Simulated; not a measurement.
Wurtzite ZnSe (metastable phase), relaxed (plane waves) with several semilocal functionals. Each gives its own volume and its own bulk modulus:

```csv
level,V0 (Å³/atom),bulk modulus B0 (GPa),ln V0,ln B0
LDA,21.580,71.15,3.0718,4.2648
r²SCAN,22.756,64.89,3.1248,4.1727
PBE,23.575,56.29,3.1602,4.0305
```

Question: Fit a straight line to ln B0 against ln V0. What does it predict for PBEsol, whose volume is 22.363 Å³/atom?

Answer: With x = ln V0 and y = ln B0: means 3.11893 and 4.15600; Σ(Δx Δy) = -0.01021, Σ(Δx²) = 0.003959, so the slope is -2.58. At x = 3.1074 the line gives y = 4.15600 + (-2.58) × (3.1074 − 3.11893) = 4.1857, or 65.74 GPa. The run with PBEsol gives 64.68 GPa, -1.6 % from the line. The rows used scatter about it by up to 3.2 %, while the largest value lies 26 % above the smallest. For comparison, PBE's own equation of state has B′ = 4.5, the slope −d ln B/d ln V at a fixed functional; the two needn't agree, since functionals also differ at one volume.

The program's density-functional and Hartree–Fock values are scalar-relativistic unless marked +SOC, with PAW data made under PBE.

The program is a quantum-chemistry and plane-wave code.
